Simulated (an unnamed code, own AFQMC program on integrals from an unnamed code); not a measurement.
## CH₄BrClOSn, singlet → CH4BrClOSn⁺, doublet

```json
{"atom": "C", "x (Å)": "-1.4746", "y (Å)": "-0.2534", "z (Å)": "0.1511"}
{"atom": "O", "x (Å)": "-0.2998", "y (Å)": "-0.9324", "z (Å)": "-0.2130"}
{"atom": "Sn", "x (Å)": "1.4608", "y (Å)": "-0.0629", "z (Å)": "-0.2214"}
{"atom": "Cl", "x (Å)": "1.8602", "y (Å)": "0.7520", "z (Å)": "1.9380"}
{"atom": "Br", "x (Å)": "1.3705", "y (Å)": "1.9038", "z (Å)": "-1.7308"}
{"atom": "H", "x (Å)": "-1.6915", "y (Å)": "0.6043", "z (Å)": "-0.5123"}
{"atom": "H", "x (Å)": "-1.4444", "y (Å)": "0.1153", "z (Å)": "1.1928"}
{"atom": "H", "x (Å)": "-2.3135", "y (Å)": "-0.9630", "z (Å)": "0.0682"}
{"atom": "H", "x (Å)": "2.6206", "y (Å)": "-1.2101", "z (Å)": "-0.6898"}
```

E(doublet, charge +1) − E(singlet, charge +0) at this geometry, on RHF and UHF determinants.

Basis def2-SVP with its core potentials. Noble-gas cores (and the filled d shells of Ga–Kr and In–Xe) are frozen. Integrals, coupled cluster, full CI and functionals: unnamed code; the random walks run on the same integrals in our own AFQMC program. The CISD trial takes its coefficients from CCSD amplitudes. Released means that phaseless walkers are propagated on without the constraint, phases kept. ± is one standard error of the sampling. No spin–orbit coupling. The errors of all members are added in quadrature.

No full CI on the walks' own integrals is used here. The released AFQMC energy serves as the reference, which it does only where one determinant dominates, the energy is flat over the last release times and near the phaseless one (40 meV or 2 meV an electron, half that with transition metals). On small molecules, where full CI could be run and the noise was under 10 meV, such values lay within 10 meV of it in 19 cases of 20, a flattering rate, since the rule was set on those same cases; what remains of the bias isn't in the error bar. Each member takes its own surest rung, up to full CI.

Errors are counted within def2-SVP, not against nature.

Cautions: inner d shell frozen; no relativity below Rb; no spin-orbit coupling; CH₄BrClOSn (singlet): the released value is read at 0.90 1/Eh with a noise of 13 meV, more than in the cases checked (meV from the phaseless value at times in 1/Eh: -19 ± 10 at 0.21, -15 ± 13 at 0.42, -13 ± 14 at 0.63, 0 ± 13 at 0.90); CH₄BrClOSn⁺ (doublet): the released value is read at 0.63 1/Eh with a noise of 19 meV, more than in the cases checked, later times being too noisy (meV from the phaseless value at times in 1/Eh: -46 ± 19 at 0.21, -45 ± 18 at 0.42, -37 ± 19 at 0.63, -2485 ± 2404 at 0.90).

```
level  vertical ionization energy (kJ/mol)
 CCSD                                986.6
   HF                                896.8
```

(1) From these cheaper values, estimate the vertical ionization energy at the reference level in def2-SVP.

(1) 981.6 ± 2.2 kJ/mol (AFQMC with the constraint released in def2-SVP).

```tsv
level	vertical ionization energy (kJ/mol)	error against released AFQMC (kJ/mol)
MP2	1026.3	44.7 ± 2.2
CCSD(T)	986.3	4.7 ± 2.2
ph-AFQMC/CISD	985.2 ± 1.4	3.6 ± 2.6
```

Correlation beyond CCSD(T) takes off 4.7 ± 2.2 kJ/mol. The perturbative (T) step is worth −0.3 kJ/mol.

Released energies are given only where the last usable release times agree within the noise; a slower fall can still hide under it.

Timing (inputs of 9 atoms), on AMD EPYC 7R13 (Zen 3): CCSD(T)/def2-SVP in the unnamed code (2 runs), 3.9 to 44 s each on one NVIDIA H100 GPU, with one thread. Each time covers all that its run computed. The hosts and some GPUs were shared, so the times are rough. The unnamed code was a development build.
